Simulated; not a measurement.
The gradient vanishes at this geometry of HO2 (point group Cs).

```xyz
3

O     -0.2430     0.4123     0.0267
O      1.0277     0.0020     0.0104
H     -0.7846    -0.4143    -0.0370
```
Charge 0, spin multiplicity 2.

**Question.** A frequency calculation with PBE-D3(BJ)/def2-TZVP, unrestricted follows. What does it show?

**Answer.** Minimum. Harmonic wavenumbers (cm⁻¹): 1114, 1380, 3407. The finite-difference Hessian keeps the D3 coordination weights fixed. At this point <S²> = 0.75.
